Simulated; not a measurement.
in.yaml

```yaml
crystal:
  periodic: [false, false, false]
  atoms:
    - {symbol: B, position_ang: [0.000000, 0.000000, 0.546036]}
    - {symbol: N, position_ang: [0.000000, 0.000000, -2.265964]}
    - {symbol: H, position_ang: [0.000000, 0.000000, 1.719928]}
basis:
  gaussian: {orbitals: cc-pVDZ, point_charges: [{charge: 1.00, position_ang: [3.452, -0.075, 0.881]}]}
magnetization: {spin_polarized: false, initial_magnetization: 1}
correlation: {method: sc_nevpt2, electrons: valence, active_space: {window: {electrons: 3, orbitals: 3}, states: [{multiplicity: 2, weights: [1, 1]}], root: 5}}
scf: {lower_state_search: off}
```

```sh
$ dft run in.yaml --threads 1 --pin off --events-out ev --progress --plain --max-ram 2393MiB
```

Problem. One thing in this input was set wrong on purpose, beside settings that are merely unusual. What is the gravest fault, and what does the program do?

Solution. Root beyond the states. How the run ends: refused.
```
Error: the active space averages no state 5, counted from zero
```

Time and hardware: the calculation behind this (3 atoms in its input) lasted 0.03 s of wall time on one thread of Arm Neoverse V1. The host was shared with other jobs. The program was a development build.
